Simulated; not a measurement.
Results of RPBE (plane waves, PAW) for wurtzite ZnSe (metastable phase).

Numerical settings: plane-wave cutoff 520 eV, 12×12×6 k mesh (along the axes of the cell as run), Fermi–Dirac smearing 0.01 eV, scalar-relativistic PAW data made under PBE.

Shape and atoms are relaxed at each volume.

The direct gap at Γ against volume; x = 100 ln(V/24.518 Å³). One gap is withheld.

```json
[
 {"V (Å³/atom)": "23.538", "x": "-4.08", "gap (eV)": "?"},
 {"V (Å³/atom)": "24.028", "x": "-2.02", "gap (eV)": "1.286"},
 {"V (Å³/atom)": "24.518", "x": "0.00", "gap (eV)": "1.207"},
 {"V (Å³/atom)": "25.009", "x": "1.98", "gap (eV)": "1.131"},
 {"V (Å³/atom)": "25.499", "x": "3.92", "gap (eV)": "1.060"}
]
```

Task: Fit a straight line to the rows shown, give the volume deformation potential and predict the withheld gap.

Result: Means of the 4 rows: x̄ = 0.970, ȳ = 1.1710 eV. Σ(x − x̄)(y − ȳ) = -0.7466 and Σ(x − x̄)² = 19.604, so the slope is -0.0381 eV per unit of x, and dE_g/d ln V = -3.8 eV. At x = -4.08: 1.1710 + (-0.0381) × (-4.08 − (0.970)) = 1.363 eV. The run gives 1.366 eV, 0.003 eV above the line.

Spin–orbit coupling is not included.

Note: the volume lies 9 % above that of the published cell; the bulk modulus comes from volumes at which shape and atoms were relaxed.
